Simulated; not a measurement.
in.yaml

```yaml
crystal:
  periodic: [false, false, false]
  atoms:
    - {symbol: Al, position_ang: [0.085065, 0.663861, 2.575945]}
    - {symbol: Al, position_ang: [-0.079809, -1.221435, 0.828114]}
    - {symbol: Ga, position_ang: [-0.003189, 0.207769, -1.327041]}
    - {symbol: H, position_ang: [0.079920, 0.553563, 0.673160]}
basis:
  gaussian: {orbitals: def2-TZVP}
magnetization: {spin_polarized: false, initial_magnetization: 2}
correlation: {active_space: {ras: {orbitals: [4, 2, 98], electrons: 10, max_holes: 2, max_particles: 2}, fixed_orbitals: true}}
output: {forces: true}
```

```sh
$ dft run in.yaml --threads 1 --pin off --events-out ev --progress --plain --max-ram 2393MiB
```

The program prints:

```
835 factors; integrals over basis functions are off by at most 1.2e-3 eV
mean field evaluation 1: about -65513.5019 eV, gradient 8.2e0 eV
mean field evaluation 2: about -65513.5113 eV, gradient 8.2e0 eV
mean field evaluation 4: about -65514.0184 eV, gradient 1.9e0 eV
mean field evaluation 8: about -65514.0515 eV, gradient 1.6e-2 eV
mean field evaluation 16: about -65513.1972 eV, gradient 3.9e0 eV
mean field evaluation 32: about -65514.0332 eV, gradient 4.4e-1 eV
mean field -65514.05145897 eV, -2407.5969840980 hartree, gradient 2.6e-6 eV, S^2 2.000000; 6 other end points of the search recorded, 0 dependent functions left out
reference -65514.05145897 eV, -2407.5969840980 hartree; 30, 28 occupied and 98, 100 virtual orbitals, 835 factors
Error: with the densities for the forces the run needs 9.09 GiB of the host's memory, and 2.33 GiB are given
refused for memory
```

The run gave no result to rely on (out of memory).

Ran on 1 thread of Arm Neoverse V1, shared host: 10 s wall, 0.25 GiB peak host memory.
